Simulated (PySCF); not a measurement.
Method: B3LYP-D3(BJ)/def2-TZVP // B3LYP-D3(BJ)/def2-SVP (PySCF). Isolated molecules, 0 K electronic values unless said otherwise. B3LYP has the VWN-RPA correlation part, as in Gaussian. Delta-SCF ions had no search for a lower state. Excitations are Tamm–Dancoff values on a coarser integration grid. The basis has no diffuse functions, so Rydberg states are missing or too high.

Reference species (SMILES): `CO` (neutral, multiplicity 1).

The S1–T1 gap (TDA) comes out as 0.40 eV, the dipole moment is 1.67 D and the S1 excitation (TDA) is 6.93 eV. The vertical ionisation energy (Delta-SCF) is 10.86 eV.

Changed species: `c1ccncc1` (free base pyridine; the reference has free base CH3OH).

**Question.** Predict the effect on the S1–T1 gap (TDA), dipole moment, S1 excitation (TDA) and vertical ionisation energy (Delta-SCF).

**Answer.** the S1–T1 gap (TDA) rises by 0.30 eV, to 0.70 eV; the dipole moment rises by 0.55 D, to 2.22 D; the S1 excitation (TDA) falls by 2.12 eV, to 4.81 eV; the vertical ionisation energy (Delta-SCF) decreases by 1.36 eV, to 9.50 eV.
